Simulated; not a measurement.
System: C$_{2}$H$_{8}$PSi, net charge 0, doublet state. SMILES: C[Si](C)P
Geometry from a B3LYP-D3(BJ)/def2-TZVP optimisation:
```
Si
C 1 1.8846
H 2 1.0906 1 111.28
H 2 1.0918 3 108.33 1 -122.19
H 2 1.0950 3 108.01 4 -116.50
C 1 1.8859 2 110.36 3 -179.51
H 6 1.0903 1 111.30 2 179.67
H 6 1.0922 7 108.38 1 122.33
H 6 1.0948 7 108.06 8 116.92
P 1 2.2735 2 108.74 3 54.58
H 10 1.4188 1 94.40 2 176.75
H 10 1.4247 11 93.40 1 95.68
```
Charge 0, spin multiplicity 2.

Wanted: enthalpy of formation at 298 K, in kcal/mol. Conventions: LANL2DZ with its own core potentials from Na on; non-relativistic; frozen cores in correlated levels; UHF or UKS for open shells; no dispersion term unless named; no spin-orbit coupling. CBS marks a two-point X^-3 extrapolation of the correlation energy; Hartree-Fock from the larger set. First-principles rows: single points at B3LYP-D3(BJ) geometries, with unscaled harmonic terms from B3LYP/6-31G* at its own minima, enthalpies of formation by atomisation with measured atoms.

```csv
species,coefficient,"E at B3LYP/LANL2DZ, Eh","E at PBE0/def2-TZVPD, Eh","H(298 K) - E, kcal/mol"
C[Si](C)P,+1,-91.35681,-711.54661,63.04
C atom,-2,-37.85342,-37.80543,-
H atom,-8,-0.49891,-0.50104,-
P atom,-1,-6.42196,-341.13519,-
Si atom,-1,-3.76347,-289.24952,-
```

The atoms take no thermal term, since their enthalpies of formation at 0 K are used: the result is the sum of coefficient times E, plus the molecule's thermal term, plus number times (enthalpy of formation minus H(298) - H(0)) over the atoms. Measured values of the atoms (G2/97 table in ASE), kcal/mol:

```csv
atom,number,enthalpy of formation of the gas at 0 K,H(298) - H(0) of the element's standard state
C,2,169.98,0.25
H,8,51.63,1.01
P,1,75.42,1.28
Si,1,106.60,0.76
```

Coupled cluster is a level with limits of its own, used here on species with T1 under 0.025 (0.045 for open shells) and stable references: CCSD(T)/CBS(cc-pV(T+d)Z,cc-pV(Q+d)Z). Value to compare with, CCSD(T)/CBS(cc-pV(T+d)Z,cc-pV(Q+d)Z): 17.5 kcal/mol. 1 Eh = 627.5095 kcal/mol.

Task: Work the quantity out at each level, and compare with CCSD(T)/CBS(cc-pV(T+d)Z,cc-pV(Q+d)Z).

Result: 
- B3LYP/LANL2DZ: the sum of coefficient times E is -1.47326 Eh, or -924.48 kcal/mol; the thermal terms add 63.04; the atoms' measured terms add 924.40. Result: 63.0 kcal/mol. Its difference against CCSD(T)/CBS(cc-pV(T+d)Z,cc-pV(Q+d)Z) is 45.5 kcal/mol.
- PBE0/def2-TZVPD: the sum of coefficient times E is -1.54272 Eh, or -968.07 kcal/mol; the thermal terms add 63.04; the atoms' measured terms add 924.40. Result: 19.4 kcal/mol. Its difference against CCSD(T)/CBS(cc-pV(T+d)Z,cc-pV(Q+d)Z) is 1.9 kcal/mol.
